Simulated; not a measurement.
## Nudged elastic band run: BFH₄

input.yaml

```yaml
crystal:
  periodic: [false, false, false]
  atoms:
    - { symbol: B, position_ang: [0.003542, 0.127556, 0.046923] }
    - { symbol: H, position_ang: [0.001401, 0.556086, 1.182445] }
    - { symbol: H, position_ang: [1.038606, 0.146743, -0.568587] }
    - { symbol: H, position_ang: [-1.043678, 0.077319, -0.546171] }
    - { symbol: F, position_ang: [0.06948, -1.742202, 0.665298] }
    - { symbol: H, position_ang: [0.03655, -1.568102, 1.580492] }
basis:
  gaussian: { orbitals: def2-SVP }
hamiltonian:
  xc: b3lyp
neb:
  order_check: false
  images: 5
  f_tol: 0.05
  max_iterations: 60
  final_atoms:
    - { symbol: B, position_ang: [0.01844042, -0.46807389, -0.60302983] }
    - { symbol: H, position_ang: [-7.763e-05, 0.21062562, 2.36900183] }
    - { symbol: H, position_ang: [1.06669493, 0.12454152, -0.68736688] }
    - { symbol: H, position_ang: [-1.066849, 0.05417087, -0.68387887] }
    - { symbol: F, position_ang: [0.0618299, -1.77455982, -0.42262917] }
    - { symbol: H, position_ang: [0.02586238, -0.54930431, 2.38830293] }
  initial_path:
    images:
      - { positions_ang: [[0.003542, 0.127556, 0.046923], [0.001401, 0.556086, 1.182445], [1.038606, 0.146743, -0.568587], [-1.043678, 0.077319, -0.546171], [0.06948, -1.742202, 0.665298], [0.03655, -1.568102, 1.580492]] }
      - { positions_ang: [[0.00147915, 0.08724734, 0.03361341], [0.00027383, 0.36405189, 1.30388452], [1.03492944, 0.10559739, -0.57514199], [-1.04024669, 0.05506074, -0.55997444], [0.07124449, -1.67394456, 0.60723757], [0.03822077, -1.34061279, 1.55078093]] }
      - { positions_ang: [[-0.00058369, 0.04693867, 0.02030382], [-0.00085333, 0.17201779, 1.42532403], [1.03125287, 0.06445177, -0.58169697], [-1.03681538, 0.03280247, -0.57377788], [0.07300898, -1.60568712, 0.54917713], [0.03989155, -1.11312358, 1.52106986]] }
      - { positions_ang: [[-0.00264654, 0.00663001, 0.00699423], [-0.0019805, -0.02001632, 1.54676355], [1.02757631, 0.02330616, -0.58825196], [-1.03338407, 0.01054421, -0.58758131], [0.07477347, -1.53742968, 0.4911167], [0.04156232, -0.88563438, 1.49135879]] }
      - { positions_ang: [[0.00438245, -0.15160462, -0.19634712], [-0.00134621, 0.05686433, 1.82084297], [1.04061585, 0.05705128, -0.62129027], [-1.04453905, 0.02508643, -0.6196805], [0.07045895, -1.61647306, 0.18653474], [0.03632901, -0.77352436, 1.79034017]] }
      - { positions_ang: [[0.01141143, -0.30983926, -0.39968847], [-0.00071192, 0.13374497, 2.0949224], [1.05365539, 0.0907964, -0.65432857], [-1.05569402, 0.03962865, -0.65177969], [0.06614443, -1.69551644, -0.11804721], [0.03109569, -0.66141433, 2.08932155]] }
      - { positions_ang: [[0.01844042, -0.46807389, -0.60302983], [-7.763e-05, 0.21062562, 2.36900183], [1.06669493, 0.12454152, -0.68736688], [-1.066849, 0.05417087, -0.68387887], [0.0618299, -1.77455982, -0.42262917], [0.02586238, -0.54930431, 2.38830293]] }
```

Run as:

```bash
$ dft run input.yaml --threads 1 --pin off --max-ram 2048MiB --backend cpu --events-out ev --progress --plain --runs-dir out
```

Output, in part (warnings, iteration lines, the closing report on the highest movable image, with atoms numbered from 0):

```
NEB end point (image 0): max|allowed force component| = 2.077e-3 eV/Å (the criterion of neb.relax_end_points is 1.000e-2)
NEB end point (image 6): max|allowed force component| = 4.684e-3 eV/Å (the criterion of neb.relax_end_points is 1.000e-2)
NEB iter   1: max|band force component| = 6.041e0 eV/Å  barrier→ = 1.7280 eV  barrier← = 3.0503 eV  Δτ_max = 0.2000 Å  (141 SCF iters)
NEB iter   2: max|band force component| = 3.541e0 eV/Å  barrier→ = 0.6067 eV  barrier← = 1.9290 eV  Δτ_max = 0.2000 Å  (127 SCF iters)
NEB iter   3: max|band force component| = 2.644e0 eV/Å  barrier→ = 0.6074 eV  barrier← = 1.9297 eV  Δτ_max = 0.1967 Å  (126 SCF iters)
NEB iter   4: max|band force component| = 4.465e0 eV/Å  barrier→ = 0.9436 eV  barrier← = 2.2658 eV  Δτ_max = 0.1010 Å  (119 SCF iters)
NEB iter   5: max|band force component| = 2.196e0 eV/Å  barrier→ = 0.5164 eV  barrier← = 1.8387 eV  Δτ_max = 0.0845 Å  (110 SCF iters)
NEB iter   6: max|band force component| = 8.923e-1 eV/Å  barrier→ = 0.3618 eV  barrier← = 1.6841 eV  Δτ_max = 0.0472 Å  (108 SCF iters)
NEB iter   7: max|band force component| = 1.010e0 eV/Å  barrier→ = 0.3257 eV  barrier← = 1.6480 eV  CI = image 2  Δτ_max = 0.0724 Å  (110 SCF iters)
NEB iter   8: max|band force component| = 3.997e-1 eV/Å  barrier→ = 0.4043 eV  barrier← = 1.7266 eV  CI = image 2  Δτ_max = 0.1965 Å  (112 SCF iters)
NEB iter   9: max|band force component| = 5.286e-1 eV/Å  barrier→ = 0.3974 eV  barrier← = 1.7197 eV  CI = image 2  Δτ_max = 0.1005 Å  (112 SCF iters)
NEB iter  10: max|band force component| = 1.134e-1 eV/Å  barrier→ = 0.3960 eV  barrier← = 1.7183 eV  CI = image 2  Δτ_max = 0.0855 Å  (106 SCF iters)
NEB iter  11: max|band force component| = 9.150e-2 eV/Å  barrier→ = 0.3956 eV  barrier← = 1.7179 eV  CI = image 2  Δτ_max = 0.0066 Å  (100 SCF iters)
NEB iter  12: max|band force component| = 4.926e-2 eV/Å  barrier→ = 0.3955 eV  barrier← = 1.7178 eV  CI = image 2  Δτ_max = 0.0000 Å  (201 SCF iters)
Total energy: -3454.31160549 eV, -126.9436100852 hartree
Atom 0 at     0.010221    -0.174527     0.053340 Å, force     0.000851    -0.003273     0.002597 eV/Å
Atom 1 at     0.004545     0.195628     1.319540 Å, force    -0.000191    -0.000181     0.000347 eV/Å
Atom 2 at     1.058504     0.122867    -0.448721 Å, force    -0.000800     0.001098    -0.000910 eV/Å
Atom 3 at    -1.056166     0.064909    -0.441505 Å, force     0.000423     0.001200    -0.000454 eV/Å
Atom 4 at     0.054699    -1.732224     0.557620 Å, force     0.000052     0.002332     0.002990 eV/Å
Atom 5 at     0.034098    -0.879252     1.320126 Å, force    -0.000336    -0.001176    -0.004571 eV/Å
Dipole moment:    -0.001082     0.073813     0.267660 e Å
```

The run converged. A vibrational analysis at the climbing image gives one clearly imaginary mode, 1141i cm⁻¹: a first-order saddle point. The orbitals stay closed-shell, which can raise the energy where a bond breaks towards radicals; this wasn't checked here.

Final band (atoms are numbered from 1 in the order of the input):

```csv
image,path coordinate (Å),energy (kcal/mol),B1–H2 (Å),F5–H6 (Å),B1–F5 (Å)
0,0.00,0.0,1.21,0.93,1.97
1,0.46,1.8,1.23,0.95,1.90
2,0.92,9.1,1.32,1.14,1.64
3,1.46,-14.7,1.63,1.70,1.39
4,2.01,-27.4,2.10,2.25,1.33
5,2.55,-30.1,2.56,2.74,1.32
6,3.09,-30.5,3.05,3.07,1.32
```

Time of the run: 37 s on 1 thread of Intel(R) Xeon(R) Platinum 8488C (Sapphire Rapids), on a shared host, peak memory 0.13 GiB.
